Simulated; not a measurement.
## Rock-salt NaCl: TO phonon frequency at L by level of theory

No measured value is used here.

Put these levels in order of the TO phonon frequency at L that they give for rock-salt NaCl, smallest first: LDA, PBE, PBEsol, r²SCAN.

PBE (125 cm⁻¹), PBEsol (137 cm⁻¹), r²SCAN (142 cm⁻¹), LDA (153 cm⁻¹)

Unless a cell is named, each level is at its own relaxed cell (LDA 20.39, PBE 23.10, PBEsol 21.97, r²SCAN 22.04 Å³/atom).

Each level is taken at its own relaxed cell. Cutoffs differ between the levels. The program's density-functional and Hartree–Fock values are scalar-relativistic unless marked +SOC, with PAW data made under PBE.
